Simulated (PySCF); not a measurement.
# C4H3ClO (SMILES CC#CC(=O)Cl) at PBE/6-31+G(d) (spherical functions, max memory mb 1860)

Aim: the vertical ionisation energy of C4H3ClO at PBE/6-31+G* (spherical functions, max memory mb 1860), from 2 runs. 

The results are computed with PySCF 2.14.0.

### Step 1. The structure to begin with

C4H3ClO: 9 atoms, total charge 0, spin state singlet. As SMILES, `CC#CC(=O)Cl`. The shape is that of a GFN2-xTB optimisation.

Bond lengths: C1–C2 1.435 Å, C2–C3 1.206 Å, C3–C4 1.411 Å, C4–O5 1.185 Å, C4–Cl6 1.790 Å, C1–H7 1.089 Å, C1–H8 1.089 Å, C1–H9 1.090 Å. Some angles: C1–C2–C3 179.7°, C2–C3–C4 179.0°, C3–C4–O5 129.9°, C3–C4–Cl6 109.6°, O5–C4–Cl6 120.5°, C2–C1–H7 109.7°, C2–C1–H8 110.3°, C2–C1–H9 109.4°, H7–C1–H8 109.5°, H7–C1–H9 108.8°.

### Step 2. The energy at PBE/6-31+G(d) (spherical functions, max memory mb 1860)

The input, geometry.xyz:

```xyz
9

C      0.234810    -1.542830     0.962180
C      0.091650    -0.364800     0.154600
C     -0.023310     0.624400    -0.525780
C     -0.176860     1.789830    -1.306670
O      0.252890     2.047850    -2.380700
Cl    -1.193990     2.971490    -0.428080
H     -0.739160    -1.847130     1.344000
H      0.663920    -2.353300     0.375000
H      0.890050    -1.325510     1.805450
```

The input, run.py:

```python
# CC#CC(=O)Cl
from pyscf import gto, dft

system = gto.M(
    atom='geometry.xyz',
    max_memory=1860,
    charge=0,
    basis='6-31+g*',
    verbose=3,
)

calc0 = dft.RKS(system, xc='pbe')
calc0.conv_tol = 1e-10
calc0.grids.level = 4
calc0.kernel()
if not calc0.converged:
    calc0 = calc0.newton().run(calc0.mo_coeff, calc0.mo_occ)

e_final = calc0.e_tot
print('E = %.10f Eh' % e_final)
```

Run with:

```console
$ OMP_NUM_THREADS=1 python run.py
```

Standard output:

```text
WARN: 1 small eigenvectors of overlap matrix removed because of linear dependency between AOs.

converged SCF energy = -689.116154888087
E = -689.1161548881 Eh
```

It took 27 s on 1 thread of Arm Neoverse V2, shared host; peak memory 0.65 GiB.

### Step 3. The doublet cation at the same level

The input, run.py:

```python
from pyscf import gto, dft

mol = gto.Mole()
mol.atom = '''
C    0.234810  -1.542830   0.962180
C    0.091650  -0.364800   0.154600
C   -0.023310   0.624400  -0.525780
C   -0.176860   1.789830  -1.306670
O    0.252890   2.047850  -2.380700
Cl  -1.193990   2.971490  -0.428080
H   -0.739160  -1.847130   1.344000
H    0.663920  -2.353300   0.375000
H    0.890050  -1.325510   1.805450
'''
mol.charge = 1
mol.max_memory = 1860
mol.verbose = 4
mol.spin = 1
mol.basis = '6-31+g*'
mol.build()

calc0 = dft.UKS(mol, xc='pbe')
calc0.conv_tol = 1e-10
calc0.grids.level = 4
calc0.kernel()
if not calc0.converged:
    calc0 = calc0.newton().run(calc0.mo_coeff, calc0.mo_occ)

etot = calc0.e_tot
print('Final energy', etot)
```

Run with:

```console
$ OMP_NUM_THREADS=1 python run.py
```

Standard output:

```text
PySCF version 2.14.0

[... 59 lines left out ...]
WARN: 1 small eigenvectors of overlap matrix removed because of linear dependency between AOs.
[... 4 lines left out ...]
WARN: HOMO -0.31290146657161 >= LUMO -0.312901466571611
[... 70 lines left out ...]
converged SCF energy = -688.753058215639  <S^2> = 0.75190317  2S+1 = 2.0019023
Final energy -688.7530582156393
```

Wall time 59 s (1 thread of Arm Neoverse V2, shared host); peak memory 0.67 GiB.

### Step 4. Results


```
                                          quantity          value
                     singlet C4H3ClO: total energy  -689.11615 Eh
                    singlet C4H3ClO: dipole moment         4.68 D
                      singlet C4H3ClO: HOMO energy       -6.90 eV
                      singlet C4H3ClO: LUMO energy       -3.04 eV
                    singlet C4H3ClO: HOMO–LUMO gap        3.86 eV
                      doublet cation: total energy  -688.75306 Eh
doublet cation: HOMO energy (highest over α and β)      -13.48 eV
 doublet cation: LUMO energy (lowest over α and β)      -12.87 eV
                              doublet cation: ⟨S²⟩          0.752
vertical ionisation energy (to the doublet cation)       9.880 eV
```

The vertical ionisation energy comes to 9.88 eV (953 kJ/mol). −ε(HOMO) before ionisation, 6.90 eV, is 2.98 eV below this ionisation energy.
